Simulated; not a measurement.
Isomers of C₂H₄O₂S, relaxed with PBE0-D4/def2-TZVP; electronic energies, one conformer each and not always the lowest. Functionals use def2-TZVPP; CBS adds triple-zeta CCSD(T) − MP2 to the MP2 limit of def2-TZVPP and def2-QZVPP.

(1) Order them by energy at frozen-core CCSD(T)/CBS, lowest first. (An estimate is asked.)
A. `CSC(=O)O`
B. `SC1OCO1`
C. `O=S1(=O)CC1`

(2) How do HF/CBS(def2), PBE0-D4, MP2/CBS(def2), ωB97M-V place them (kcal/mol, against `CSC(=O)O`)? (Best estimate.)

Results:

(1) A (0.0 kcal/mol), B (47.8 kcal/mol), C (55.7 kcal/mol).

(2) The calculation gave: 
```csv
isomer,HF/CBS(def2),PBE0-D4,MP2/CBS(def2),ωB97M-V
`SC1OCO1`,47.1,47.9,50.7,47.6
`O=S1(=O)CC1`,67.1,55.1,50.4,59.4
```

Wall times of runs on species here: CCSD(T)/def2-TZVPP single point (3 runs), 3.5 s to 3.3 min each. They ran on 2 threads of various AMD EPYC and Arm Neoverse processors, plus one NVIDIA H100 GPU for one of the runs. Shared hosts and GPUs; development build.
